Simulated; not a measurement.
**Telling isomers of C3H4FNO apart by their spectra**

These gas-phase data were calculated for one isomer of C3H4FNO at PBE-D3(BJ)/def2-SVP (harmonic, unscaled wavenumbers; equilibrium rotational constants with average atomic masses):

- rotational constants: 8.096, 2.538, 1.932 GHz
- all wavenumbers above 1500 cm⁻¹: 3528, 3252, 3129, 2865, 1782, 1706

Candidates:

(1) `NC(=O)/C=C\F`, a singlet
(2) `C=C(F)C(N)=O`, a singlet
(3) `C=C(F)NC=O`, a singlet
(4) `NC(=O)/C=C/F`, a singlet

Q: Assign the data to one candidate and say why.

A: Candidate (3). 3 modes lie between 2750 and 3290 cm⁻¹, one for each C–H bond, while (1) has 2, (2) has 2, (4) has 2.

The same quantities for all candidates:

```tsv
	rotational constants (GHz)	wavenumbers above 1500 cm⁻¹	E above the lowest, PBE-D3(BJ)/def2-SVP (kcal/mol)
(1)	7.977, 2.49, 1.898	3648, 3504, 3159, 3129, 1749, 1669, 1531	1.8
(2)	5.405, 3.543, 2.14	3652, 3510, 3232, 3116, 1773, 1686, 1521	0.0
(3)	8.096, 2.538, 1.932	3528, 3252, 3129, 2865, 1782, 1706	5.5
(4)	10.19, 1.877, 1.585	3649, 3507, 3130, 3119, 1755, 1678, 1531	1.4
```

Each candidate is one conformer. Programs: an electronic-structure code.

Cost: 8 timed runs behind this (inputs of 10 atoms) took 11 to 70 s of wall time each (median 41 s), on 2 threads of Arm Neoverse V1. Launch command: `dft run input.yaml --threads 2 --pin off --max-ram 4350MiB --events-out events.jsonl --progress --plain --runs-dir runs`. The hosts were shared, so the times are rough. The program was a development build.
